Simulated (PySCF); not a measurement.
Li2, charge +2, singlet, geometry from GFN2-xTB of the parent state (such geometries of metal compounds can be far from the true shape) (a state made from the parent by changing its charge).

Here is a job for PySCF.
```python
from pyscf import gto, scf, dft

mol = gto.Mole()
mol.atom = '''
    Li   -0.000000   -0.000000   -1.149557
    Li    0.000000    0.000000    1.149557
'''
mol.basis = '6-31g'
mol.charge = 2
mol.spin = 0
mol.verbose = 3
mol.build()

mf = dft.RKS(mol)
mf.xc = 'm062x'
mf.kernel()
```

Problem. What does this run give for the total energy, Mulliken (on the basis functions themselves) charges in atom order, number of basis functions?

Solution. 
* **total energy**: -14.3323 Eh
* **Mulliken (on the basis functions themselves) charges in atom order**: Li1 1.00, Li2 1.00
* **number of basis functions**: 18
